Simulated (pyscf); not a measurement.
## 1,1-elimination: H₂C=CH–SiH₃ → :C=CH₂ [singlet] + SiH₄

Gas phase, singlet surface, charge 0. Bonds broken: C2–Si3, C2–H6. Bonds formed: Si3–H6. PySCF, gas phase, ωB97X-D3(BJ)/def2-SVP geometries. MP2 and CC: frozen core, UHF for open shells. ΔMP2 is the change of the MP2 total energy from the triple- to the quadruple-zeta basis.

Transition state (Å):

```xyz
9

C      0.4878    -1.1272    -0.5861
C      1.2014    -1.4748     0.4772
Si     0.0885     0.6080     1.8519
H      0.6698    -1.7918    -1.4426
H     -0.2295    -0.3154    -0.7507
H      1.0068    -0.6550     1.6052
H      0.4885     1.6757     0.8992
H     -1.3283     0.2067     1.6537
H      0.3402     1.0204     3.2611
```

One imaginary mode, 293i cm⁻¹; descent along it reached the two sides named, in the forms told below.

```csv
bond,change,reactant side (Å),saddle,product side
C2–Si3,breaks,1.879,2.7,3.7
C2–H6,breaks,1.098,1.408,2.8
Si3–H6,forms,2.595,1.581,1.490
```

Electronic energies relative to the reactant's lowest minimum found (kcal/mol):

| level | barrier | reaction energy | reverse barrier |
|---|---|---|---|
| ωB97X-D3(BJ)/def2-TZVP | 91.2 | +90.8 | 0.4 |
| PBE/def2-TZVP | 84.1 | +91.9 | -7.9 |
| r²SCAN/def2-TZVP | 86.3 | +92.6 | -6.4 |
| B3LYP-D3(BJ)/def2-TZVP | 86.3 | +88.6 | -2.3 |
| PBE0-D3(BJ)/def2-TZVP | 89.3 | +94.7 | -5.4 |
| M06-2X/def2-TZVP | 89.4 | +90.2 | -0.9 |
| ωB97M-D3(BJ)/def2-TZVP | 88.4 | +86.9 | 1.5 |
| HF/def2-TZVP | 92.9 | +75.3 | 17.6 |
| MP2/def2-QZVPP | 94.0 | +96.2 | -2.2 |
| CCSD/def2-TZVPP | 90.2 | +86.4 | 3.8 |
| CCSD(T)/def2-TZVPP | 88.8 | +87.9 | 0.8 |
| CCSD(T)/def2-TZVPP + ΔMP2(QZVPP) | 89.1 | +88.8 | 0.3 |

With CCSD(T)/def2-TZVPP + ΔMP2(QZVPP) energies and thermal terms (ideal gas, 1 atm, RRHO with modes under 100 cm⁻¹ raised to 100, one conformer, R ln 2 for chiral ones without a mode under 150 cm⁻¹), in kcal/mol:

```
T (K)   ΔH‡   ΔG‡     ΔH     ΔG
-----  ----  ----  -----  -----
298    84.2  83.3  +82.8  +72.7
600    84.4  82.3  +83.0  +62.3
900    84.4  81.3  +82.5  +52.1
1200   84.3  80.3  +81.8  +42.1
```

On the reactant side the descent ends at vinylsilane with its SiH₃ group turned away from the minimum (not a second conformer, since the threefold rotor has only one distinct minimum), 1.5 kcal/mol over the lowest minimum found and 89.6 kcal/mol under the saddle at ωB97X-D3(BJ). At PBE, r²SCAN, B3LYP-D3(BJ), PBE0-D3(BJ), M06-2X, MP2 this geometry lies under the product side: in single points on another level's saddle the reverse barrier vanishes, and the forward threshold there is about the reaction energy. The same reactants have a lower exit, to cyclic C₂H₆Si (SMILES C1C[SiH2]1) (barrier +69.5 kcal/mol at ωB97M-D3(BJ), against +88.4 kcal/mol here). :C=CH₂ [singlet] lies 41.4 kcal/mol over its isomer HC≡CH (electronic energy, ωB97M-D3(BJ)). One saddle was located; it need not be the lowest between these sides. The CCSD(T) − MP2 part came from the unnamed code, without density fitting, on the same reference.
